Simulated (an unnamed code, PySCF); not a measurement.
Species: C₄H₉, net charge 0, doublet state. It need not be the lowest isomer of its formula. 
Geometry from a B3LYP-D3(BJ)/def2-TZVP (unnamed code) optimisation:
```
C
H 1 1.1043
C 1 1.4876 2 107.93
H 3 1.0821 1 120.81 2 85.83
H 3 1.0821 4 117.87 1 171.90
C 1 1.5330 2 106.86 3 -120.34
H 6 1.0917 1 111.17 2 62.03
H 6 1.0918 7 108.03 1 121.95
H 6 1.0925 7 107.94 8 116.65
C 1 1.5330 2 106.86 3 120.34
H 10 1.0917 1 111.17 2 -62.03
H 10 1.0918 11 108.03 1 -121.95
H 10 1.0925 11 107.94 12 -116.65
```
Charge 0, spin multiplicity 2.

Wanted: atomisation energy (electronic, to ground-state atoms), in kcal/mol. Correlated levels leave the core frozen unless marked. UHF or UKS for open shells. No spin-orbit coupling. No relativistic terms. 

```csv
level,program,atomisation energy (kcal/mol)
B97M-V/def2-TZVPD,unnamed code,1193.8
TPSSh-D4/def2-TZVPD,PySCF + dftd4,1205.1
r2SCANh/def2-TZVPD,unnamed code,1193.4
r2SCAN0/def2-TZVPD,unnamed code,1188.4
LC-wPBE/def2-TZVPD,unnamed code,1193.3
CCSD/cc-pVDZ,unnamed code,1107.4
```
